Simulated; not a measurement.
## C2H5FS, SMILES CSCF: vertical energies of changing the electron count, step by step

With the Python package of the program (0.2.0).

Notebook, run cell by cell (the value of a cell's last expression is shown):

**Cell 1**
```python
import dft
```

**Cell 2**
```python
BASIS_SET = "def2-SVPD"
FUNCTIONAL = "r2scan0"
```

**Cell 3**
```python
def single_point(molecule, charge=0, unpaired=0):
    calc = molecule.calculation().basis(gaussian=BASIS_SET).functional(FUNCTIONAL)
    if charge:
        calc = calc.charge(charge)
    if unpaired:
        calc = calc.spin("collinear", total=unpaired)
    return calc.run(threads=1).report["free_energy_ev"]
```

**Cell 4**
```python
GEOMETRY = """
C    -0.54380    1.00430    0.63780
S    -0.05930    0.63810   -1.05150
C     0.50520   -1.03160   -0.74660
F     1.44930   -1.02340    0.33270
H    -1.33890    0.32510    0.95530
H     0.25910    1.07050    1.31000
H    -1.01440    2.04830    0.63040
H     1.12560   -1.39040   -1.60690
H    -0.29440   -1.68730   -0.47840
"""
```

**Cell 5**
```python
geometry = dft.Crystal.molecule()
for line in GEOMETRY.strip().splitlines():
    symbol, *xyz = line.split()
    geometry = geometry.atom(symbol, [float(v) for v in xyz])

# total-energy differences at one geometry
parent = single_point(geometry, 0, 0)
cation = single_point(geometry, 1, 1)
print(f"E(N)   = {parent:.5f} eV")
print(f"E(N-1) = {cation:.5f} eV  (1 unpaired)")
print(f"vertical ionisation energy {cation - parent:.3f} eV")
anion = single_point(geometry, -1, 1)
print(f"E(N+1) = {anion:.5f} eV  (1 unpaired)")
print(f"vertical electron affinity {parent - anion:.3f} eV" + ("" if anion < parent else " (unbound in this basis)"))
print(f"fundamental gap IP - EA = {cation + anion - 2 * parent:.3f} eV")
```
Output:
```text
E(N)   = -15696.75658 eV
E(N-1) = -15687.46378 eV  (1 unpaired)
vertical ionisation energy 9.293 eV
E(N+1) = -15695.15512 eV  (1 unpaired)
vertical electron affinity -1.601 eV (unbound in this basis)
fundamental gap IP - EA = 10.894 eV
```

At this unrelaxed geometry removing an electron costs 9.29 eV and an added one is unbound in this basis (by 1.60 eV).

Caveats:
- Total energies depend on the basis set; only differences at equal settings carry meaning.
- The geometry is a force-field or estimated start, not a minimum of this method, and the basis set is short of its limit. All parts are taken at fixed geometry, without zero-point energy. At an unrelaxed start these energies can be a whole eV from those at the minimum, and a small affinity can change sign.
- A negative electron affinity means that the anion is unbound here; its size hangs on the basis and tends to about zero as the basis grows, and so does its part in any gap built on it.
- Finished in 85 s on 1 thread of Arm Neoverse V2 (shared host), peak memory 0.5 GiB.

(Lines on the test bed's own set-up are left out of the output.)
